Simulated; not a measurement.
**GaS (P6₃/mmc, No. 194)**

All values below come from rVV10 (PAW).

Cell: relaxed at this level.

- interlayer binding energy: 19.4 meV/Å²
- layer repeat distance: 7.774 Å
- gap between the layers: 3.122 Å

Spin–orbit coupling is not included.

Static lattice: no zero-point or thermal effects.

The result took around 4 core-minutes (rough).

The program is a quantum-chemistry and plane-wave code.
